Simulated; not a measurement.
This script for a rigid scan of one bond length of CH₇AlSi, SMILES [CH3][AlH][SiH3] with the Python package of the program (0.2.0) holds a mistake.

The script reads `ch7alsi.xyz`:
```text
10

C    -1.39350    0.91280   -0.74930
Al    0.42220    0.27050   -0.68900
Si    1.07340   -1.08490    1.10190
H    -1.85970    0.60170   -1.68890
H    -1.99980    0.58800    0.10770
H    -1.42930    2.08280   -0.76430
H     1.48660    0.64630   -1.84310
H     0.31450   -2.28250    1.14550
H     0.94880   -0.32660    2.41660
H     2.51980   -1.45940    0.96590
```

The script, `scan.py`:
```python
'''Stretching a bond of CH7AlSi, the rest held rigid.'''

from dataclasses import dataclass

import dft as az
import numpy as np


@dataclass
class Options:
    basis: str = 'cc-pVDZ'
    xc: str = 'B3LYP'
    dispersion: str = 'd3bj'


settings = Options()


def main() -> None:
    geometry = az.Crystal.molecule_from_extxyz('ch7alsi.xyz')

    symbols = [site.symbol for site in geometry.cartesian_sites]
    start = np.array([site.position_ang for site in geometry.cartesian_sites])
    axis = (start[8] - start[2]) / np.linalg.norm(start[8] - start[2])
    moving = [8]
    lengths, energies = [1.34, 1.401, 1.462, 1.523, 1.584, 1.645, 1.706, 1.797], []
    for length in lengths:
        xyz = start.copy()
        xyz[moving] += (length - np.linalg.norm(start[8] - start[2])) * axis
        point = az.Crystal.molecule()
        for symbol, place in zip(symbols, xyz):
            point = point.atom(symbol, place.tolist())
        base = (
            point.calculation()
            .basis(gaussian=settings.basis)
            .functional(settings.xc, dispersion=settings.dispersion)
        )
        data = base.run(threads=1, pin='off').report
        energies.append(data['energy_ev'])
        print(f'r = {length:6.3f} A  E = {energies[-1]:.5f} eV  <S^2> = {abs(data["mean_field"]["state"]["spin_squared"]):.3f}')

    # quartic fit about the minimum
    fit = np.polynomial.Polynomial.fit(lengths, np.array(energies) - min(energies), 4).convert()
    roots = [r.real for r in fit.deriv().roots() if abs(r.imag) < 1e-9 and fit.deriv(2)(r.real) > 0]
    r_e = min(roots, key=lambda r: abs(r - lengths[int(np.argmin(energies))]))
    print(f'minimum of the fit at {r_e:.4f} A, force constant {fit.deriv(2)(r_e):.2f} eV/A^2')


if __name__ == '__main__':
    main()
```

```console
$ python scan.py
Traceback (most recent call last):
  File "scan.py", line 50, in <module>
    main()
    ~~~~^^
  File "scan.py", line 39, in main
    energies.append(data['energy_ev'])
                    ~~~~^^^^^^^^^^^^^
KeyError: 'energy_ev'
```

Find the fault and give the corrected script.

The fault: the report has no such key (the free energy stands under free_energy_ev). The correction:

```diff
--- before
+++ after
@@ -38,3 +38,3 @@
         data = base.run(threads=1, pin='off').report
-        energies.append(data['energy_ev'])
+        energies.append(data['free_energy_ev'])
         print(f'r = {length:6.3f} A  E = {energies[-1]:.5f} eV  <S^2> = {abs(data["mean_field"]["state"]["spin_squared"]):.3f}')
```

After the fix:

```console
$ python scan.py
r =  1.340 A  E = -15626.22101 eV  <S^2> = 0.000
r =  1.401 A  E = -15626.40393 eV  <S^2> = 0.000
r =  1.462 A  E = -15626.49101 eV  <S^2> = 0.000
r =  1.523 A  E = -15626.50360 eV  <S^2> = 0.000
r =  1.584 A  E = -15626.45890 eV  <S^2> = 0.000
r =  1.645 A  E = -15626.37101 eV  <S^2> = 0.000
r =  1.706 A  E = -15626.25200 eV  <S^2> = 0.000
r =  1.797 A  E = -15626.03927 eV  <S^2> = 0.000
minimum of the fit at 1.5038 A, force constant 16.84 eV/A^2
```

Total energies depend on the basis set; only differences at equal settings carry meaning. The rest of the molecule is held rigid at a force-field or estimated start geometry, and the basis set is modest; single-reference methods fail as a bond breaks. b3lyp holds the VWN-RPA fit, as in Gaussian; the form of ORCA and Turbomole is b3lyp5. The orbitals are restricted, so S² is zero by construction. It ran for 22 s on 1 thread of Arm Neoverse V1, on a shared host, peak memory 0.22 GiB.
